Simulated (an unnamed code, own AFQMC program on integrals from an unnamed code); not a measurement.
## Breaking Sn2–C1 in CH9N3Sn, singlet

```tsv
atom	x (Å)	y (Å)	z (Å)
C	-1.5628	1.2293	-0.0241
Sn	0.1444	-0.0699	0.0317
N	1.7098	0.3726	1.2554
N	-0.4786	-1.8679	0.7840
N	1.0281	-0.0128	-1.8116
H	-2.0671	1.1554	-0.9986
H	-2.2683	0.9478	0.7703
H	-1.2434	2.2698	0.1289
H	1.4622	0.3553	2.2426
H	2.1354	1.2755	1.0560
H	0.2320	-2.5956	0.7292
H	-1.3215	-2.2309	0.3430
H	0.3946	-0.2130	-2.5830
H	1.8223	-0.6448	-1.8949
```

Products: SnN₃H₆ (doublet; NH2–Sn(–NH2)–NH2) and CH$_{3}$ (doublet), each relaxed with PBE0/def2-SVP like the molecule; electronic energies without zero-point terms. Determinants: RHF, UHF and UHF in that order.

Basis def2-SVP with its core potentials. Noble-gas cores (and the filled d shells of Ga–Kr and In–Xe) are frozen. The unnamed code and our own AFQMC program on the same integrals; the CISD trial comes from CCSD amplitudes, and released means the phaseless constraint is let go. ± is one standard error of the sampling. No spin–orbit coupling. The errors of all members are added in quadrature.

No full CI on the walks' own integrals is used here. The released AFQMC energy serves as the reference, which it does only where one determinant dominates, the energy is flat over the last release times and near the phaseless one (40 meV or 2 meV an electron, half that with transition metals). On small molecules, where full CI could be run and the noise was under 10 meV, such values lay within 10 meV of it in 19 cases of 20, a flattering rate, since the rule was set on those same cases; what remains of the bias isn't in the error bar. Each member takes its own surest rung, up to full CI.

Errors are counted within def2-SVP, not against nature.

Cautions: inner d shell frozen; no spin-orbit coupling; CH₉N₃Sn (singlet): the released value is read at 0.63 1/Eh with a noise of 19 meV, more than in the cases checked, later times being too noisy (meV from the phaseless value at times in 1/Eh: -2 ± 15 at 0.21, -1 ± 19 at 0.42, 10 ± 19 at 0.63, -20 ± 23 at 0.90); SnN₃H₆ (doublet): the released value is read at 0.90 1/Eh with a noise of 15 meV, more than in the cases checked (meV from the phaseless value at times in 1/Eh: -2 ± 10 at 0.21, -12 ± 8 at 0.42, -33 ± 11 at 0.63, -9 ± 15 at 0.90); CH3 (doublet): full CI with its own frozen core.

Reference (AFQMC with the constraint released): 65.3 ± 0.5 kcal/mol.

```tsv
level	bond energy (kcal/mol)	error against released AFQMC (kcal/mol)
HF	48.7	-16.6 ± 0.5
MP2	69.9	4.7 ± 0.5
CCSD	65.4	0.1 ± 0.5
CCSD(T)	65.9	0.7 ± 0.5
ph-AFQMC/CISD	65.7 ± 0.3	0.4 ± 0.6
```

Correlation beyond CCSD(T) changes it by less than twice the noise. The perturbative (T) step is worth +0.6 kcal/mol.

Released energies are given only where the last usable release times agree within the noise; a slower fall can still hide under it.

Time and hardware: AMD EPYC 7R13 (Zen 3). For example: PBE/def2-SVP in the unnamed code (2 runs), 4 to 4.9 s each on one thread; PBE0/def2-SVP in the unnamed code (2 runs), 4.9 to 7.5 s each on one thread; CCSD(T)/def2-SVP in the unnamed code (2 runs), 9 to 17 s each on one NVIDIA H100 GPU, with one thread. Each time covers all that its run computed. The hosts and some GPUs were shared, and the unnamed code was a development build.
